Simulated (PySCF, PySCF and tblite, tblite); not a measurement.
# C6H8: conformers and averaged spectra, part 2 of 4

PySCF and tblite. Atoms count from 0.

## 9. Shieldings, conformer 1: PBE0/pcSseg-1

What the job is given:

```
{"job": {"xc": "PBE0", "basis": "pcSseg-1", "kind": "nmr", "pop": true}, "charge": 0, "multiplicity": 1}
C      3.311794     0.380559    -0.421407
C      2.227080     0.032334    -0.010762
C      0.909428    -0.369851     0.462163
C     -0.225920     0.031895    -0.492000
C     -1.563710    -0.420082     0.000471
C     -2.586079     0.383498     0.295287
H      4.276994     0.684366    -0.780746
H      0.726667     0.075361     1.454929
H      0.898738    -1.463058     0.613761
H     -0.022045    -0.413991    -1.480907
H     -0.219100     1.124125    -0.630787
H     -1.686892    -1.503503     0.130882
H     -2.507732     1.469888     0.183223
H     -3.539900    -0.012015     0.653726
```

What it wrote:

```text
coarse grid: 11480 points
cycle   1  E = -232.9564089542  dE =  5.674e-01  |g| = 3.900e-01  |ddm| = 3.454e+00
cycle   2  E = -232.9659432736  dE = -9.534e-03  |g| = 3.483e-01  |ddm| = 8.858e-01
cycle   3  E = -232.9980715580  dE = -3.213e-02  |g| = 4.371e-02  |ddm| = 3.605e-01
cycle   4  E = -232.9980828400  dE = -1.128e-05  |g| = 4.372e-02  |ddm| = 6.215e-02
cycle   5  E = -232.9985580023  dE = -4.752e-04  |g| = 7.257e-03  |ddm| = 3.190e-02
cycle   6  E = -232.9985693017  dE = -1.130e-05  |g| = 2.582e-03  |ddm| = 7.488e-03
cycle   7  E = -232.9985708193  dE = -1.518e-06  |g| = 8.851e-04  |ddm| = 2.294e-03
final grid: 110224 points
cycle   8  E = -233.0367280492  dE = -2.734e-05  |g| = 7.072e-03  |ddm| = 3.316e-02
cycle   9  E = -233.0367241813  dE =  3.868e-06  |g| = 8.093e-03  |ddm| = 1.323e-02
cycle  10  E = -233.0367409429  dE = -1.676e-05  |g| = 1.797e-03  |ddm| = 7.326e-03
cycle  11  E = -233.0367417597  dE = -8.168e-07  |g| = 2.962e-04  |ddm| = 1.454e-03
cycle  12  E = -233.0367417744  dE = -1.467e-08  |g| = 1.706e-04  |ddm| = 3.131e-04
cycle  13  E = -233.0367417812  dE = -6.803e-09  |g| = 3.967e-05  |ddm| = 1.316e-04
cycle  14  E = -233.0367417816  dE = -3.943e-10  |g| = 7.431e-06  |ddm| = 3.962e-05
converged SCF energy = -233.0367417816

GIAO shielding tensors (ppm)
atom      isotropic    diamagn.    paramagn.     s11        s22        s33       span
  0 C      110.104     257.908    -147.804     38.082     38.519    253.713    215.632
  1 C       97.869     258.585    -160.716     -3.599      1.291    295.916    299.516
  2 C      162.868     249.583     -86.716    147.323    160.926    180.355     33.033
  3 C      145.679     247.516    -101.837    127.853    141.983    167.201     39.348
  4 C       37.694     255.843    -218.149    -86.497     46.336    153.243    239.739
  5 C       60.219     253.555    -193.336    -53.628     80.876    153.409    207.037
  6 H       29.454      32.764      -3.310     24.382     24.478     39.504     15.123
  7 H       29.280      28.792       0.487     24.538     29.199     34.102      9.563
  8 H       29.120      28.414       0.705     24.054     29.031     34.274     10.220
  9 H       28.931      30.399      -1.468     25.185     28.619     32.988      7.803
 10 H       29.177      31.946      -2.769     25.526     29.378     32.628      7.102
 11 H       25.390      30.402      -5.011     23.123     24.579     28.468      5.345
 12 H       25.838      30.661      -4.823     22.451     25.267     29.797      7.346
 13 H       25.977      27.797      -1.820     23.144     24.963     29.825      6.682
```

Run time: 9.3 s. Hardware: 1 thread of Arm Neoverse V2, shared host; peak memory 0.73 GiB.

This run: HOMO -7.50 eV, LUMO 0.17 eV; dipole 0.54 D.

## 10. Single-point energy, conformer 1: PBE0/def2-TZVP

Changed since step 9:

```diff
@@ -1,2 +1,2 @@
-{"job": {"xc": "PBE0", "basis": "pcSseg-1", "kind": "nmr", "pop": true}, "charge": 0, "multiplicity": 1}
+{"job": {"xc": "PBE0", "basis": "def2-TZVP", "kind": "sp"}, "charge": 0, "multiplicity": 1}
 C      3.311794     0.380559    -0.421407
```

What it wrote:

```text
coarse grid: 11480 points
cycle   1  E = -233.1132982721  dE =  5.584e-01  |g| = 4.227e-01  |ddm| = 3.367e+00
cycle   2  E = -233.1200593209  dE = -6.761e-03  |g| = 3.904e-01  |ddm| = 9.236e-01
cycle   3  E = -233.1605086943  dE = -4.045e-02  |g| = 3.995e-02  |ddm| = 4.919e-01
cycle   4  E = -233.1604395587  dE =  6.914e-05  |g| = 4.337e-02  |ddm| = 5.012e-02
cycle   5  E = -233.1609039546  dE = -4.644e-04  |g| = 8.504e-03  |ddm| = 2.979e-02
cycle   6  E = -233.1609197789  dE = -1.582e-05  |g| = 2.542e-03  |ddm| = 7.533e-03
cycle   7  E = -233.1609212134  dE = -1.435e-06  |g| = 9.057e-04  |ddm| = 2.588e-03
final grid: 110224 points
cycle   8  E = -233.1476797987  dE = -5.786e-05  |g| = 7.232e-03  |ddm| = 1.199e-01
cycle   9  E = -233.1476762181  dE =  3.581e-06  |g| = 8.030e-03  |ddm| = 1.540e-02
cycle  10  E = -233.1476925180  dE = -1.630e-05  |g| = 1.706e-03  |ddm| = 7.332e-03
cycle  11  E = -233.1476932309  dE = -7.130e-07  |g| = 3.934e-04  |ddm| = 1.323e-03
cycle  12  E = -233.1476932569  dE = -2.592e-08  |g| = 2.262e-04  |ddm| = 4.089e-04
cycle  13  E = -233.1476932689  dE = -1.204e-08  |g| = 5.022e-05  |ddm| = 1.579e-04
cycle  14  E = -233.1476932695  dE = -6.091e-10  |g| = 1.151e-05  |ddm| = 4.454e-05
converged SCF energy = -233.1476932695
```

Wall time 8.7 s (1 thread of Arm Neoverse V2, shared host); peak memory 0.93 GiB.

Key values: HOMO -7.48 eV, LUMO 0.09 eV; dipole 0.59 D.

## 11. Shieldings, conformer 2: PBE0/pcSseg-1

What the job is given:

```
{"job": {"xc": "PBE0", "basis": "pcSseg-1", "kind": "nmr", "pop": false}, "charge": 0, "multiplicity": 1}
C      2.917244     0.393047    -0.108059
C      1.824061     0.365067    -0.629276
C      0.501289     0.311312    -1.239779
C     -0.526794    -0.482013    -0.415964
C     -0.795907     0.118809     0.927078
C     -1.990917     0.529063     1.354111
H      3.889014     0.421775     0.348051
H      0.591663    -0.139566    -2.242238
H      0.132812     1.339755    -1.393195
H     -0.147862    -1.511304    -0.290164
H     -1.463200    -0.551536    -0.991561
H      0.076667     0.227726     1.584282
H     -2.885003     0.441161     0.726213
H     -2.123745     0.963765     2.348336
```

What it wrote:

```text
coarse grid: 11480 points
cycle   1  E = -232.9560577666  dE =  5.657e-01  |g| = 3.916e-01  |ddm| = 3.391e+00
cycle   2  E = -232.9646277392  dE = -8.570e-03  |g| = 3.548e-01  |ddm| = 8.370e-01
cycle   3  E = -232.9983657950  dE = -3.374e-02  |g| = 3.773e-02  |ddm| = 3.574e-01
cycle   4  E = -232.9983608566  dE =  4.938e-06  |g| = 3.859e-02  |ddm| = 5.390e-02
cycle   5  E = -232.9987217584  dE = -3.609e-04  |g| = 7.987e-03  |ddm| = 2.891e-02
cycle   6  E = -232.9987362822  dE = -1.452e-05  |g| = 1.883e-03  |ddm| = 7.871e-03
cycle   7  E = -232.9987371555  dE = -8.733e-07  |g| = 3.889e-04  |ddm| = 1.731e-03
final grid: 110224 points
cycle   8  E = -233.0366175981  dE = -2.698e-05  |g| = 6.623e-03  |ddm| = 3.429e-02
cycle   9  E = -233.0366158845  dE =  1.714e-06  |g| = 7.170e-03  |ddm| = 1.240e-02
cycle  10  E = -233.0366287953  dE = -1.291e-05  |g| = 1.799e-03  |ddm| = 6.602e-03
cycle  11  E = -233.0366295982  dE = -8.028e-07  |g| = 2.275e-04  |ddm| = 1.309e-03
cycle  12  E = -233.0366296094  dE = -1.117e-08  |g| = 8.398e-05  |ddm| = 2.394e-04
cycle  13  E = -233.0366296110  dE = -1.639e-09  |g| = 2.551e-05  |ddm| = 8.497e-05
cycle  14  E = -233.0366296111  dE = -1.431e-10  |g| = 9.497e-06  |ddm| = 2.458e-05
converged SCF energy = -233.0366296111

GIAO shielding tensors (ppm)
atom      isotropic    diamagn.    paramagn.     s11        s22        s33       span
  0 C      108.763     258.146    -149.383     34.416     38.748    253.125    218.709
  1 C       97.729     263.352    -165.623     -3.896      2.889    294.192    298.088
  2 C      162.863     247.372     -84.509    152.116    162.346    174.127     22.011
  3 C      147.499     247.256     -99.757    137.775    147.186    157.537     19.763
  4 C       37.363     256.504    -219.142    -90.024     41.451    160.661    250.685
  5 C       61.371     253.570    -192.200    -51.751     82.753    153.110    204.861
  6 H       29.391      32.944      -3.553     24.251     24.497     39.425     15.174
  7 H       28.896      27.122       1.774     23.308     28.200     35.180     11.873
  8 H       29.227      28.386       0.841     24.585     28.543     34.551      9.966
  9 H       28.947      30.233      -1.286     25.423     27.864     33.554      8.131
 10 H       29.424      31.452      -2.028     25.462     28.511     34.300      8.839
 11 H       24.738      31.988      -7.251     21.998     23.037     29.179      7.180
 12 H       25.892      30.246      -4.353     22.508     25.301     29.869      7.361
 13 H       25.945      28.949      -3.004     23.049     24.858     29.927      6.878
```

It took 8.5 s on 1 thread of Arm Neoverse V2, shared host; peak memory 0.74 GiB.

Key values: HOMO -7.42 eV, LUMO 0.26 eV; dipole 0.62 D.

## 12. Single-point energy, conformer 2: PBE0/def2-TZVP

Changed since step 11:

```diff
@@ -1,2 +1,2 @@
-{"job": {"xc": "PBE0", "basis": "pcSseg-1", "kind": "nmr", "pop": false}, "charge": 0, "multiplicity": 1}
+{"job": {"xc": "PBE0", "basis": "def2-TZVP", "kind": "sp"}, "charge": 0, "multiplicity": 1}
 C      2.917244     0.393047    -0.108059
```

What it wrote:

```text
coarse grid: 11480 points
cycle   1  E = -233.1129504857  dE =  5.569e-01  |g| = 4.246e-01  |ddm| = 3.175e+00
cycle   2  E = -233.1182552156  dE = -5.305e-03  |g| = 3.986e-01  |ddm| = 8.512e-01
cycle   3  E = -233.1608058869  dE = -4.255e-02  |g| = 3.713e-02  |ddm| = 4.499e-01
cycle   4  E = -233.1608863995  dE = -8.051e-05  |g| = 3.305e-02  |ddm| = 4.623e-02
cycle   5  E = -233.1611344280  dE = -2.480e-04  |g| = 1.091e-02  |ddm| = 2.436e-02
cycle   6  E = -233.1611615920  dE = -2.716e-05  |g| = 2.428e-03  |ddm| = 8.646e-03
cycle   7  E = -233.1611629116  dE = -1.320e-06  |g| = 7.502e-04  |ddm| = 2.308e-03
final grid: 110224 points
cycle   8  E = -233.1473909050  dE = -5.686e-05  |g| = 6.716e-03  |ddm| = 1.218e-01
cycle   9  E = -233.1473901858  dE =  7.193e-07  |g| = 6.821e-03  |ddm| = 1.286e-02
cycle  10  E = -233.1474019828  dE = -1.180e-05  |g| = 1.106e-03  |ddm| = 6.233e-03
cycle  11  E = -233.1474022168  dE = -2.340e-07  |g| = 5.428e-04  |ddm| = 8.906e-04
cycle  12  E = -233.1474022869  dE = -7.010e-08  |g| = 1.084e-04  |ddm| = 3.711e-04
cycle  13  E = -233.1474022897  dE = -2.839e-09  |g| = 2.802e-05  |ddm| = 1.129e-04
cycle  14  E = -233.1474022899  dE = -1.662e-10  |g| = 1.205e-05  |ddm| = 3.188e-05
converged SCF energy = -233.1474022899
```

Wall time 9.4 s (1 thread of Arm Neoverse V2, shared host); peak memory 0.9 GiB.

Key values: HOMO -7.40 eV, LUMO 0.19 eV; dipole 0.66 D.

## 13. Shieldings, conformer 3: PBE0/pcSseg-1

What the job is given:

```
{"job": {"xc": "PBE0", "basis": "pcSseg-1", "kind": "nmr", "pop": false}, "charge": 0, "multiplicity": 1}
C      2.207114     1.503924    -0.014276
C      1.715482     0.420782    -0.241042
C      1.100627    -0.869527    -0.523405
C     -0.407097    -0.782628    -0.813227
C     -1.206970    -0.319461     0.361988
C     -1.946258     0.788846     0.399349
H      2.646296     2.462234     0.190704
H      1.275450    -1.546452     0.331344
H      1.612461    -1.330021    -1.385261
H     -0.745726    -1.789481    -1.114428
H     -0.577098    -0.115120    -1.672678
H     -1.153071    -0.952773     1.257585
H     -2.018260     1.454619    -0.466728
H     -2.503632     1.074584     1.295085
```

What it wrote:

```text
coarse grid: 11480 points
cycle   1  E = -232.9530179712  dE =  5.701e-01  |g| = 3.990e-01  |ddm| = 3.396e+00
cycle   2  E = -232.9601123365  dE = -7.094e-03  |g| = 3.707e-01  |ddm| = 8.760e-01
cycle   3  E = -232.9969227809  dE = -3.681e-02  |g| = 3.961e-02  |ddm| = 3.844e-01
cycle   4  E = -232.9969515718  dE = -2.879e-05  |g| = 3.883e-02  |ddm| = 5.846e-02
cycle   5  E = -232.9973215215  dE = -3.699e-04  |g| = 8.704e-03  |ddm| = 3.054e-02
cycle   6  E = -232.9973382786  dE = -1.676e-05  |g| = 2.350e-03  |ddm| = 8.605e-03
cycle   7  E = -232.9973395459  dE = -1.267e-06  |g| = 7.791e-04  |ddm| = 2.142e-03
final grid: 110224 points
cycle   8  E = -233.0359878948  dE = -2.587e-05  |g| = 6.991e-03  |ddm| = 3.052e-02
cycle   9  E = -233.0359832684  dE =  4.626e-06  |g| = 8.211e-03  |ddm| = 1.349e-02
cycle  10  E = -233.0360003704  dE = -1.710e-05  |g| = 1.883e-03  |ddm| = 7.637e-03
cycle  11  E = -233.0360012511  dE = -8.807e-07  |g| = 3.123e-04  |ddm| = 1.462e-03
cycle  12  E = -233.0360012685  dE = -1.745e-08  |g| = 1.715e-04  |ddm| = 3.064e-04
cycle  13  E = -233.0360012756  dE = -7.066e-09  |g| = 3.292e-05  |ddm| = 1.322e-04
cycle  14  E = -233.0360012758  dE = -2.626e-10  |g| = 7.289e-06  |ddm| = 3.418e-05
converged SCF energy = -233.0360012758

GIAO shielding tensors (ppm)
atom      isotropic    diamagn.    paramagn.     s11        s22        s33       span
  0 C      108.683     258.960    -150.277     34.025     38.752    253.272    219.248
  1 C       98.182     263.334    -165.151     -2.306      3.643    293.210    295.517
  2 C      163.817     247.857     -84.040    151.830    165.734    173.886     22.056
  3 C      147.362     247.384    -100.022    136.065    147.477    158.542     22.477
  4 C       38.925     256.464    -217.538    -82.362     47.056    152.083    234.445
  5 C       58.305     254.275    -195.970    -57.060     78.479    153.498    210.558
  6 H       29.478      33.412      -3.934     24.229     24.634     39.571     15.341
  7 H       29.126      28.830       0.296     24.542     27.946     34.889     10.347
  8 H       28.959      27.043       1.915     23.741     27.806     35.329     11.588
  9 H       29.081      29.612      -0.531     24.858     27.521     34.863     10.006
 10 H       29.319      31.145      -1.826     26.037     28.563     33.356      7.319
 11 H       25.445      31.550      -6.105     23.172     25.303     27.861      4.689
 12 H       25.783      31.087      -5.304     22.083     25.521     29.743      7.660
 13 H       25.843      29.290      -3.447     22.808     25.088     29.632      6.824
```

Run time: 8.6 s. Hardware: 1 thread of Arm Neoverse V2, shared host; peak memory 0.74 GiB.

Key values: HOMO -7.42 eV, LUMO 0.27 eV; dipole 0.74 D.

## 14. Single-point energy, conformer 3: PBE0/def2-TZVP

Changed since step 13:

```diff
@@ -1,2 +1,2 @@
-{"job": {"xc": "PBE0", "basis": "pcSseg-1", "kind": "nmr", "pop": false}, "charge": 0, "multiplicity": 1}
+{"job": {"xc": "PBE0", "basis": "def2-TZVP", "kind": "sp"}, "charge": 0, "multiplicity": 1}
 C      2.207114     1.503924    -0.014276
```

What it wrote:

```text
coarse grid: 11480 points
cycle   1  E = -233.1098159567  dE =  5.615e-01  |g| = 4.319e-01  |ddm| = 3.177e+00
cycle   2  E = -233.1126451711  dE = -2.829e-03  |g| = 4.176e-01  |ddm| = 9.745e-01
cycle   3  E = -233.1594146643  dE = -4.677e-02  |g| = 3.880e-02  |ddm| = 5.256e-01
cycle   4  E = -233.1595765145  dE = -1.619e-04  |g| = 3.009e-02  |ddm| = 5.659e-02
cycle   5  E = -233.1597739894  dE = -1.975e-04  |g| = 1.286e-02  |ddm| = 2.519e-02
cycle   6  E = -233.1598128803  dE = -3.889e-05  |g| = 2.193e-03  |ddm| = 9.658e-03
cycle   7  E = -233.1598139453  dE = -1.065e-06  |g| = 7.277e-04  |ddm| = 2.321e-03
final grid: 110224 points
cycle   8  E = -233.1465465614  dE = -5.455e-05  |g| = 7.119e-03  |ddm| = 1.309e-01
cycle   9  E = -233.1465425912  dE =  3.970e-06  |g| = 8.009e-03  |ddm| = 1.553e-02
cycle  10  E = -233.1465586875  dE = -1.610e-05  |g| = 1.821e-03  |ddm| = 7.449e-03
cycle  11  E = -233.1465594710  dE = -7.835e-07  |g| = 4.630e-04  |ddm| = 1.332e-03
cycle  12  E = -233.1465595130  dE = -4.199e-08  |g| = 2.202e-04  |ddm| = 4.113e-04
cycle  13  E = -233.1465595244  dE = -1.148e-08  |g| = 4.943e-05  |ddm| = 1.530e-04
cycle  14  E = -233.1465595250  dE = -6.009e-10  |g| = 8.650e-06  |ddm| = 5.596e-05
converged SCF energy = -233.1465595250
```

Wall time 9.2 s (1 thread of Arm Neoverse V2, shared host); peak memory 0.92 GiB.

Key values: HOMO -7.40 eV, LUMO 0.19 eV; dipole 0.81 D.

## 15. Shieldings, conformer 4: PBE0/pcSseg-1

What the job is given:

```
{"job": {"xc": "PBE0", "basis": "pcSseg-1", "kind": "nmr", "pop": false}, "charge": 0, "multiplicity": 1}
C      2.545144     0.328796     0.194361
C      1.559293    -0.027025    -0.412260
C      0.377456    -0.473923    -1.140503
C     -0.762491    -0.978967    -0.254763
C     -1.459576     0.047101     0.584697
C     -1.184241     1.349780     0.653735
H      3.416717     0.648844     0.734127
H      0.679293    -1.281285    -1.828229
H      0.013300     0.348157    -1.781022
H     -0.385324    -1.782822     0.402256
H     -1.513393    -1.465730    -0.902697
H     -2.284438    -0.345681     1.193320
H     -0.364639     1.805813     0.091431
H     -1.767175     2.011991     1.299136
```

What it wrote:

```text
coarse grid: 11480 points
cycle   1  E = -232.9527763133  dE =  5.802e-01  |g| = 3.994e-01  |ddm| = 3.420e+00
cycle   2  E = -232.9589787146  dE = -6.202e-03  |g| = 3.755e-01  |ddm| = 8.707e-01
cycle   3  E = -232.9967903608  dE = -3.781e-02  |g| = 4.191e-02  |ddm| = 3.922e-01
cycle   4  E = -232.9969481090  dE = -1.577e-04  |g| = 3.437e-02  |ddm| = 5.882e-02
cycle   5  E = -232.9972388522  dE = -2.907e-04  |g| = 8.676e-03  |ddm| = 2.918e-02
cycle   6  E = -232.9972529586  dE = -1.411e-05  |g| = 4.005e-03  |ddm| = 9.244e-03
cycle   7  E = -232.9972568539  dE = -3.895e-06  |g| = 8.336e-04  |ddm| = 3.083e-03
final grid: 110224 points
cycle   8  E = -233.0353096431  dE = -2.931e-05  |g| = 6.637e-03  |ddm| = 3.813e-02
cycle   9  E = -233.0353074981  dE =  2.145e-06  |g| = 7.310e-03  |ddm| = 1.249e-02
cycle  10  E = -233.0353213075  dE = -1.381e-05  |g| = 1.073e-03  |ddm| = 6.689e-03
cycle  11  E = -233.0353215804  dE = -2.729e-07  |g| = 3.000e-04  |ddm| = 1.002e-03
cycle  12  E = -233.0353215995  dE = -1.913e-08  |g| = 1.295e-04  |ddm| = 2.759e-04
cycle  13  E = -233.0353216031  dE = -3.626e-09  |g| = 4.646e-05  |ddm| = 1.146e-04
cycle  14  E = -233.0353216037  dE = -5.253e-10  |g| = 8.816e-06  |ddm| = 4.292e-05
converged SCF energy = -233.0353216037

GIAO shielding tensors (ppm)
atom      isotropic    diamagn.    paramagn.     s11        s22        s33       span
  0 C      108.707     259.032    -150.325     36.769     38.534    250.819    214.050
  1 C       97.699     264.541    -166.842     -4.008      1.901    295.205    299.213
  2 C      168.390     246.803     -78.413    155.645    168.323    181.203     25.558
  3 C      151.027     247.493     -96.466    140.482    150.061    162.540     22.057
  4 C       40.752     254.996    -214.244    -81.015     47.633    155.638    236.654
  5 C       62.175     255.769    -193.595    -53.629     71.482    168.671    222.300
  6 H       29.410      33.421      -4.010     24.317     24.459     39.455     15.138
  7 H       28.922      27.042       1.880     23.330     28.007     35.428     12.098
  8 H       28.875      28.911      -0.036     25.189     27.212     34.224      9.035
  9 H       29.001      29.889      -0.888     24.965     28.068     33.971      9.006
 10 H       29.252      29.289      -0.036     24.414     27.824     35.519     11.105
 11 H       25.206      29.547      -4.341     23.129     25.126     27.365      4.236
 12 H       25.593      32.260      -6.667     22.434     24.696     29.648      7.214
 13 H       25.750      28.698      -2.948     23.481     24.931     28.839      5.358
```

It took 8.7 s on 1 thread of Arm Neoverse V2, shared host; peak memory 0.74 GiB.

Key values: HOMO -7.32 eV, LUMO 0.47 eV; dipole 0.85 D.

## 16. Single-point energy, conformer 4: PBE0/def2-TZVP

Changed since step 15:

```diff
@@ -1,2 +1,2 @@
-{"job": {"xc": "PBE0", "basis": "pcSseg-1", "kind": "nmr", "pop": false}, "charge": 0, "multiplicity": 1}
+{"job": {"xc": "PBE0", "basis": "def2-TZVP", "kind": "sp"}, "charge": 0, "multiplicity": 1}
 C      2.545144     0.328796     0.194361
```

What it wrote:

```text
coarse grid: 11480 points
cycle   1  E = -233.1092515990  dE =  5.715e-01  |g| = 4.327e-01  |ddm| = 3.358e+00
cycle   2  E = -233.1111076695  dE = -1.856e-03  |g| = 4.224e-01  |ddm| = 9.556e-01
cycle   3  E = -233.1589502665  dE = -4.784e-02  |g| = 4.166e-02  |ddm| = 5.667e-01
cycle   4  E = -233.1591926524  dE = -2.424e-04  |g| = 2.871e-02  |ddm| = 6.509e-02
cycle   5  E = -233.1593892491  dE = -1.966e-04  |g| = 9.454e-03  |ddm| = 2.720e-02
cycle   6  E = -233.1594093403  dE = -2.009e-05  |g| = 2.726e-03  |ddm| = 8.777e-03
cycle   7  E = -233.1594108429  dE = -1.503e-06  |g| = 1.217e-03  |ddm| = 2.265e-03
final grid: 110224 points
cycle   8  E = -233.1457775284  dE = -6.000e-05  |g| = 6.908e-03  |ddm| = 1.362e-01
cycle   9  E = -233.1457737493  dE =  3.779e-06  |g| = 7.888e-03  |ddm| = 1.489e-02
cycle  10  E = -233.1457886750  dE = -1.493e-05  |g| = 1.807e-03  |ddm| = 6.844e-03
cycle  11  E = -233.1457894170  dE = -7.420e-07  |g| = 5.273e-04  |ddm| = 1.384e-03
cycle  12  E = -233.1457894790  dE = -6.199e-08  |g| = 1.779e-04  |ddm| = 5.536e-04
cycle  13  E = -233.1457894861  dE = -7.162e-09  |g| = 5.901e-05  |ddm| = 1.552e-04
cycle  14  E = -233.1457894870  dE = -8.881e-10  |g| = 1.003e-05  |ddm| = 5.983e-05
converged SCF energy = -233.1457894870
```

Run time: 9.5 s. Hardware: 1 thread of Arm Neoverse V2, shared host; peak memory 0.91 GiB.

Key values: HOMO -7.31 eV, LUMO 0.38 eV; dipole 0.91 D.

(Continued in part 3 of 4.)
